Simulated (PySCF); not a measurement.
A species of formula C3H7N has this rotational fingerprint, computed with PBE0/def2-SVPD in PySCF (dipole) on a GFN2-xTB geometry, gas phase:

| Property | Result |
| --- | --- |
| Rotational constants | A = 26690, B = 4277, C = 4098 MHz |
| Dipole components | \|μa\| = 0.21 D, \|μb\| = 0.85 D, \|μc\| = 0.87 D |
| Inertial defect | -13.77 u·Å² |
| κ | -0.98 |

Question: Which structure is it? (One computed conformer of each.)
A. `[CH2:1]=[CH:2][CH2:3][NH2:4]` with C1–C2–C3–N4 -133°, C2–C3–N4–H -179° and 62°
B. `[NH2:1][CH:2]1[CH2:3][CH2:4]1` with H–N1–C2–C3 35° and 155°
C. `[CH2:1]=[N:2][CH2:3][CH3:4]` with C1–N2–C3–C4 -122°
D. 2-propanimine (`CC(C)=N`)

Answer: A. It is C=CCN, a near-prolate asymmetric top, point group C1. The candidates at the same level (rigid rotor, commonest isotopes):

| SMILES | A (MHz) | B (MHz) | C (MHz) | μa (D) | μb (D) | μc (D) | Δ (u·Å²) | point group | rotor |
| --- | --- | --- | --- | --- | --- | --- | --- | --- | --- |
| C=CCN | 26690 | 4277 | 4098 | 0.21 | 0.85 | 0.87 | -13.77 | C1 | near-prolate asymmetric top |
| C=NCC | 25023 | 4641 | 4483 | 0.08 | 0.76 | 1.16 | -16.34 | C1 | near-prolate asymmetric top |
| NC1CC1 | 16483 | 6624 | 5813 | 0.41 | 1.01 | 0.44 | -20.01 | – | asymmetric top |
| CC(C)=N | 9821 | 8625 | 4869 | 1.51 | 1.81 | 0.00 | -6.25 | Cs | asymmetric top |

`CC(C)=N` has B 102 % too high; `C=NCC` has C 9 % too high; `NC1CC1` has B 55 % too high. No structure here is proved a minimum.

Timing: 4 timed runs behind this (TDDFT PBE0/def2-SVPD; inputs of 11 atoms) took 8 to 18 s of wall time each, on one thread of Arm Neoverse N1 (where recorded). Some hosts were shared with other jobs.
